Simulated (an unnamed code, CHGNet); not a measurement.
## Volume per atom of 2H WSe2 at several levels of theory

No measured value is used here.

| level (code) | value (Å³/atom) |
|---|---|
| CHGNet 0.3.0 (CHGNet) | 28.68 |
| LDA (unnamed code) | 19.54 |
| PBE (unnamed code) | 24.35 |
| PBEsol (unnamed code) | 20.42 |
| PBE-D3(BJ) (unnamed code) | 19.84 |
| PBE-D4 (unnamed code) | 19.91 |
| rVV10 (unnamed code) | 21.37 |
| r²SCAN (unnamed code) | 21.76 |
| r²SCAN-D4 (unnamed code) | 20.82 |
| r²SCAN+rVV10 (unnamed code) | 20.66 |
| HSE06 (unnamed code) | 22.90 |

Density-functional levels without +SOC have no spin–orbit coupling. CHGNet 0.3.0: the layers drifted apart (c went from 12.96 to 18.01 Å), so its value is not the volume of a bound layered crystal. PBE binds the layers so weakly that its volume is loose: the equation-of-state fit gives 24.35 Å³/atom, the cell relaxed near zero pressure 24.04. LDA, PBE, PBEsol, r²SCAN, HSE06: the cell comes from a level without a dispersion term, which matters for the spacing of layers, chains or molecules. Cutoffs and k meshes differ between the levels. The unnamed code's density-functional and Hartree–Fock values are scalar-relativistic unless marked +SOC, with PAW data made under PBE.

Machine-learned potentials (CHGNet 0.3.0) are trained on DFT data, which may include these solids.

The unnamed code is a first-principles code.
